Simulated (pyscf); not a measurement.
## Hydrogen exchange: SnH₂ [singlet] + NH₃ → SnH₂ [singlet] + NH₃

Gas phase, singlet surface, charge 0. Bonds broken: Sn1–H2, N4–H5. Bonds formed: Sn1–H5, H2–N4. PySCF, gas phase, ωB97X-D3(BJ)/def2-SVP geometries. MP2 and CC: frozen core, UHF for open shells. ΔMP2 is the change of the MP2 total energy from the triple- to the quadruple-zeta basis.

Transition state (Å):

```xyz
7

Sn     0.9468     1.9846    -0.1373
H      0.0002    -0.2705    -0.0314
H      1.5991     0.2688     0.0627
N     -0.9617    -0.8323    -0.0604
H     -1.6071    -0.0272    -0.1131
H     -1.1243    -1.3861     0.7900
H     -1.0382    -1.4120    -0.9052
```

One imaginary mode, 482i cm⁻¹; descent along it reached the two sides named.

| bond | change | reactant side (Å) | saddle | product side |
|---|---|---|---|---|
| Sn1–H2 | breaks | 1.775 | 2.448 | 3.9 |
| N4–H5 | breaks | 1.022 | 1.033 | 3.2 |
| Sn1–H5 | forms | 5.3 | 3.3 | 1.759 |
| H2–N4 | forms | 3.1 | 1.114 | 1.022 |

Electronic energies relative to the separated reactants (kcal/mol):

| level | barrier | reaction energy | reverse barrier |
|---|---|---|---|
| ωB97X-D3(BJ)/def2-TZVP | 46.9 | 0.0 | 46.9 |
| r²SCAN/def2-TZVP | 41.7 | 0.0 | 41.7 |
| B3LYP-D3(BJ)/def2-TZVP | 40.3 | 0.0 | 40.3 |
| PBE0-D3(BJ)/def2-TZVP | 38.6 | 0.0 | 38.6 |
| M06-2X/def2-TZVP | 43.7 | 0.0 | 43.7 |
| ωB97M-D3(BJ)/def2-TZVP | 44.2 | 0.0 | 44.2 |
| HF/def2-TZVP | 53.4 | 0.0 | 53.4 |
| MP2/def2-QZVPP | 43.0 | 0.0 | 43.0 |
| CCSD/def2-TZVPP | 47.6 | 0.0 | 47.6 |
| CCSD(T)/def2-TZVPP | 45.4 | 0.0 | 45.4 |
| CCSD(T)/def2-TZVPP + ΔMP2(QZVPP) | 43.9 | 0.0 | 43.9 |

With CCSD(T)/def2-TZVPP + ΔMP2(QZVPP) energies and thermal terms (ideal gas, 1 atm, RRHO with modes under 100 cm⁻¹ raised to 100, one conformer, R ln 2 for chiral ones without a mode under 150 cm⁻¹), in kcal/mol:

```
T (K)   ΔH‡   ΔG‡   ΔH   ΔG
-----  ----  ----  ---  ---
298    46.3  54.7  0.0  0.0
600    46.1  63.3  0.0  0.0
900    46.3  71.8  0.0  0.0
1200   46.7  80.2  0.0  0.0
```

The same reactants have a lower exit, to H₂N–SnH: [singlet] + H₂ (barrier +13.7 kcal/mol at ωB97M-D3(BJ), against +44.2 kcal/mol here). This is the saddle that the search found; another between the same sides may lie lower. The saddle was found and computed with a restricted closed-shell solution, which is unstable towards spin polarisation: a lower spin-polarised solution exists, so the barriers may be too high and single-reference numbers are less safe. At the saddle, nitrogen holds four hydrogens, and H5 has not yet begun to move over to tin. The CCSD(T) − MP2 part came from the unnamed code, without density fitting, on the same reference. The frozen core leaves the outer d or s,p core shells of the metals and heavy elements correlated in the MP2 and CC values, and def2-TZVPP describes them poorly, which can shift differences by a few kcal/mol. Elements past Kr carry the def2 core potentials, without spin-orbit coupling.
